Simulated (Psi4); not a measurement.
BF₂ (SMILES F[B]F), doublet, at a GFN2-xTB geometry. Base run: HF/cc-pVTZ in Psi4.

Here is a job for Psi4.
```
memory 2 GB

molecule {
0 2
B    -0.00140670    0.56005390    0.03773480
F     1.10620118   -0.15288980   -0.00904578
F    -1.10541968   -0.15825125   -0.01191800
}

set {
  basis cc-pvtz
  reference uhf
}

energy('scf')
print_variables()
```

Variants of this job, named by their change:

```csv
change,ΔE vs base (kcal/mol),<S^2>,SCF cycles,dipole (D)
base,0.000,0.752,8,0.97
charge = 1; multiplicity = 3; reference = restricted open-shell,369.4,-,9,-
charge = 2; multiplicity = 2,801.8,0.927,12,-
charge = 0; multiplicity = 4,220.3,3.795,10,1.38
charge = 1; multiplicity = 1,?,0.000,8,-
reference = restricted open-shell,0.560,-,7,0.98
charge = 0; multiplicity = 6,610.8,8.814,9,4.99
charge = 2; multiplicity = 2; reference = restricted open-shell,?,-,9,-
charge = 1; multiplicity = 3,356.7,2.045,9,-
charge = -1; multiplicity = 1,17.44,0.000,7,-
charge = 0; multiplicity = 6; reference = restricted open-shell,?,-,12,?
```

Problem. What belongs in the gaps?

Solution. 
- charge = 1; multiplicity = 1, ΔE vs base (kcal/mol): 251.7
- charge = 2; multiplicity = 2; reference = restricted open-shell, ΔE vs base (kcal/mol): 820.4
- charge = 0; multiplicity = 6; reference = restricted open-shell, ΔE vs base (kcal/mol): 631.5
- charge = 0; multiplicity = 6; reference = restricted open-shell, dipole (D): 4.98

Open shells are given as the SCF converged; they aren't shown to be the lowest states, and a large step between rows can be another state.

All states are at the same geometry, so the differences are vertical. Another spin state of an ion may lie lower. Anions depend strongly on diffuse functions, and one that lies above the neutral species isn't bound at this level. A row whose <S^2> is well above S(S+1) is a mixture of spin states.
